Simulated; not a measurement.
The input, for the program:

```yaml
crystal:
  periodic: [false, false, false]
  atoms:
    - {symbol: O, position_ang: [-1.091284, -0.025232, 0.000000]}
    - {symbol: H, position_ang: [-1.340594, 0.901344, 0.000000]}
    - {symbol: H, position_ang: [-0.199284, -0.025232, 0.000000]}
    - {symbol: F, position_ang: [1.000716, -0.025232, 0.000000]}
basis:
  gaussian: {orbitals: def2-SVP}
magnetization: {spin_polarized: true, initial_magnetization: 1}
hamiltonian: {xc: hf}
output: {forces: true, orbitals: {seedname: orbitals}}
```

```sh
$ dft run in.yaml --threads 1 --pin off --events-out ev --progress --plain --max-ram 2393MiB
```

Log:

```
359 factors; integrals over basis functions are off by at most 1.3e-3 eV
mean field evaluation 1: about -4764.0784 eV, gradient 2.3e1 eV
mean field evaluation 2: about -4764.0983 eV, gradient 2.3e1 eV
mean field evaluation 4: about -4765.8544 eV, gradient 3.0e0 eV
mean field evaluation 8: about -4766.0013 eV, gradient 5.0e-1 eV
mean field evaluation 16: about -4766.0094 eV, gradient 4.1e-5 eV
mean field evaluation 32: about -4765.5075 eV, gradient 7.6e0 eV
mean field evaluation 64: about -4766.5607 eV, gradient 3.9e0 eV
mean field evaluation 96: about -4766.5316 eV, gradient 3.5e0 eV
mean field evaluation 128: about -4766.9021 eV, gradient 9.5e-1 eV
mean field evaluation 160: about -4766.7178 eV, gradient 2.7e0 eV
mean field -4767.12728990 eV, -175.1886966288 hartree, gradient 1.5e-5 eV, S^2 0.761718; 5 other end points of the search recorded, 0 dependent functions left out
the calculation of the forces begins
reference -4767.12728990 eV, -175.1886966288 hartree; 10, 9 occupied and 28, 29 virtual orbitals, 359 factors
Total energy: -4767.12728990 eV, -175.1886966288 hartree
Atom 0 at    -1.091284    -0.025232     0.000000 Å, force    -6.304297     0.939721    -0.000000 eV/Å
Atom 1 at    -1.340594     0.901344     0.000000 Å, force     0.148666    -0.763559    -0.000000 eV/Å
Atom 2 at    -0.199284    -0.025232     0.000000 Å, force     1.396285    -0.263265    -0.000000 eV/Å
Atom 3 at     1.000716    -0.025232     0.000000 Å, force     4.759346     0.087103     0.000000 eV/Å
Dipole moment:     0.179686     0.355913    -0.000000 e Å
```

Forces (eV/Å):
```
O   -6.304  0.940  0.000
H    0.149 -0.764  0.000
H    1.396 -0.263  0.000
F    4.759  0.087  0.000
```

Ran on 1 thread of Intel Xeon Platinum 8488C, shared host: 0.6 s wall, 0.19 GiB peak host memory.
